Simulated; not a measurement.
Input:

Input:
```yaml
crystal:
  periodic: [false, false, false]
  atoms:
    - {symbol: Li, position_ang: [0.00000000, 0.00000000, 0.00000000]}
basis:
  gaussian:
    orbitals: def2-TZVPD
hamiltonian:
  xc: {name: LC-wPBE}
total_charge: -1
scf: {lower_state_search: full}
```

**Question.** What final total energy does it print?

**Answer.** -7.48489 Eh (LC-wPBE/def2-TZVPD). The basis has 17 functions.
